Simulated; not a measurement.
System: sum formula H$_{6}$SiN$_{3}$O (charge 0, doublet). It need not be the lowest isomer of its formula. SMILES: N[Si](N)(N)[O]
Coordinates optimised at B3LYP-D3(BJ)/def2-TZVP:
```
Si
O 1 1.6263
N 1 1.6975 2 110.25
H 3 1.0052 1 121.95 2 -17.57
H 3 1.0053 4 113.64 1 172.98
N 1 1.7085 2 121.49 3 126.24
H 6 1.0078 1 121.46 2 66.63
H 6 1.0079 7 110.90 1 147.51
N 1 1.7446 2 95.93 3 -119.91
H 9 1.0104 1 117.77 2 66.16
H 9 1.0108 10 110.26 1 143.43
```
Charge 0, spin multiplicity 2.


Wanted: enthalpy of formation at 298 K (from the atomisation energy, B3LYP-D3(BJ)/def2-TZVP harmonic zero-point and thermal terms from the program, and the atoms' enthalpies of formation in the G2/97 table, which holds older values for B and Si; no spin-orbit terms, and no core term in the frozen-core levels), in kcal/mol. Cores are frozen in the correlated levels unless marked. Open shells are spin-unrestricted. Spin-orbit coupling is left out. No relativistic terms. The coupled-cluster limit lacks core correlation, which all-electron functionals hold. Basis-set limits of correlation are two-point, X^-3; Hartree-Fock from the larger set.

```tsv
level	program	enthalpy of formation at 298 K (kcal/mol)
HF/6-31G	unnamed code	359.6
revPBE-D4/def2-TZVPD	unnamed code + dftd4	-80.0
BHLYP-D3(BJ)/def2-TZVPD	unnamed code + dftd3	-48.6
r2SCANh/def2-TZVPD	unnamed code	-68.1
```

What does CCSD(T)/CBS(cc-pV(T+d)Z,cc-pV(Q+d)Z) give?

-79.8 kcal/mol, so r2SCANh/def2-TZVPD differs from it by 11.7 kcal/mol.
